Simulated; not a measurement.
The gradient vanishes at this geometry of ammonia.

```xyz
4

N      0.0059    -0.0033     0.2989
H     -0.5819    -0.7400    -0.0963
H     -0.3536     0.8738    -0.0830
H      0.9296    -0.1305    -0.1195
```
Charge 0, spin multiplicity 1.

Minimum or saddle, according to frozen-core full CI/6-31G*, restricted?

Minimum. Modes (cm⁻¹): 1183, 1744, 1744, 3427, 3568, 3568. No other multiplicity that converged ends lower. Full CI is exact only within this basis and frozen core, and gives the lowest state of the symmetry of its starting determinant.
